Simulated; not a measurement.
A nudged elastic band was laid between two geometries of C$_{3}$H$_{2}$F (6 atoms, charge -1, multiplicity 1).

Level of theory: RKS PBE-D4/6-31G*.

```json
{
 "movable images": "9",
 "climbing image": "yes",
 "spring": "5.0 eV/Å²",
 "optimiser": "quadratic models (default)",
 "start path": "through a guess of the saddle point",
 "force threshold": "0.05 eV/Å",
 "iteration limit": "60",
 "end points": "relaxed"
}
```

Initial state:

```xyz
6
Properties=species:S:1:pos:R:3
C -0.532 0.916 -0.044
C 0.060 -0.292 0.015
C 0.326 -1.583 0.086
F 1.717 -1.963 0.084
H -0.803 1.408 -0.996
H -0.768 1.513 0.856
```

Final state:

```xyz
6
Properties=species:S:1:pos:R:3
C -0.566 0.895 -0.042
C 0.232 -0.188 0.008
C 1.254 -1.022 0.041
F 0.944 -2.429 0.119
H -0.946 1.319 -0.989
H -0.918 1.425 0.862
```

(1) Which bonds break or form, and what moves?

(2) Give the energies along the band, and the barrier.

(3) What is the geometry of the highest image?

(4) What are the harmonic wavenumbers there?

Results:

(1) No bond is made or broken.  The two ends are copies of one structure, up to a mirror image or an exchange of like atoms.

(2) The run converged. The highest image is number 4 of 0 to 10, 23.7 kcal/mol above the ends, which have the same energy within 2 meV. A vibrational analysis at the climbing image gives one clearly imaginary mode, 545i cm⁻¹: a first-order saddle point. Limits of this set-up: an anion without diffuse functions, the dipole of an ion depends on the origin.

```
image  path coordinate (Å)  energy (kcal/mol)
    0                 0.00                0.0
    1                 0.21                1.7
    2                 0.41                8.1
    3                 0.62               18.0
    4                 0.82               23.7
    5                 1.00               19.4
    6                 1.17               11.4
    7                 1.35                5.6
    8                 1.52                2.4
    9                 1.70                0.6
   10                 1.87                0.0
```

(3) 
```xyz
6
Properties=species:S:1:pos:R:3
C -0.816 0.873 0.002
C 0.057 -0.233 0.030
C 0.753 -1.262 0.086
F 1.526 -2.365 0.125
H -0.934 1.334 -0.998
H -0.587 1.653 0.755
```

(4) 545i, 185, 324, 383, 561, 754, 1056, 1247, 1426, 2230, 2931, 2971 cm⁻¹.

Run time: 2.9 min on 1 thread of Arm Neoverse V2, with other jobs on the host, peak memory 0.11 GiB.
